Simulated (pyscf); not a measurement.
## Concerted two-bond exchange: O=Ru(=O)=O (SMILES [O]=[Ru](=[O])=[O]) [singlet] + H₂S (SMILES S) → O=Ru(=O)(=O)=S (SMILES [O]=[Ru](=[O])(=[O])=[S]) + H₂ (SMILES [H][H])

Gas phase, singlet surface, charge 0. Bonds broken: S5–H6, S5–H7. Bonds formed: Ru2–S5, H6–H7. Optimised with ωB97X-D3(BJ)/def2-SVP in PySCF.

Transition state (Å):

```xyz
7

O      1.4848     0.6806    -1.2690
Ru     0.2719     0.9604    -0.1805
O      0.7791     1.2488     1.3664
O     -0.9451     1.9316    -0.7365
S     -0.8830    -1.2197     0.0678
H     -1.4555    -2.7209     0.6194
H     -1.9385    -2.5459    -0.0516
```

One imaginary mode, 957i cm⁻¹; descent along it reached the two sides named.

| bond | change | reactant side (Å) | saddle | product side |
|---|---|---|---|---|
| S5–H6 | breaks | 1.346 | 1.699 | 3.4 |
| S5–H7 | breaks | 1.345 | 1.699 | 3.4 |
| Ru2–S5 | forms | 3.5 | 2.480 | 2.064 |
| H6–H7 | forms | 1.957 | 0.845 | 0.760 |

Electronic energies relative to the separated reactants (kcal/mol):

| level | barrier | reaction energy | reverse barrier |
|---|---|---|---|
| ωB97X-D3(BJ)/def2-TZVP | 66.6 | +21.6 | 45.0 |
| PBE/def2-TZVP | 40.4 | -6.0 | 46.3 |
| r²SCAN/def2-TZVP | 45.4 | -5.7 | 51.1 |
| B3LYP-D3(BJ)/def2-TZVP | 55.2 | +8.7 | 46.6 |
| PBE0-D3(BJ)/def2-TZVP | 56.0 | +10.1 | 45.9 |
| M06-2X/def2-TZVP | 66.7 | +24.5 | 42.3 |
| ωB97M-D3(BJ)/def2-TZVP | 69.5 | +27.6 | 41.9 |

With ωB97M-D3(BJ)/def2-TZVP energies and thermal terms (ideal gas, 1 atm, RRHO with modes under 100 cm⁻¹ raised to 100, one conformer, R ln 2 for chiral ones without a mode under 150 cm⁻¹), in kcal/mol:

```tsv
T (K)	ΔH‡	ΔG‡	ΔH	ΔG
298	67.9	77.1	+26.4	+30.1
600	68.9	86.0	+27.4	+33.4
900	69.8	94.3	+28.2	+36.3
1200	70.7	102.3	+28.8	+38.9
```

This is the saddle that the search found; another between the same sides may lie lower. One closed-shell reference is unstable to symmetry breaking; treat the single-reference values with care. Elements past Kr carry the def2 core potentials, without spin-orbit coupling.
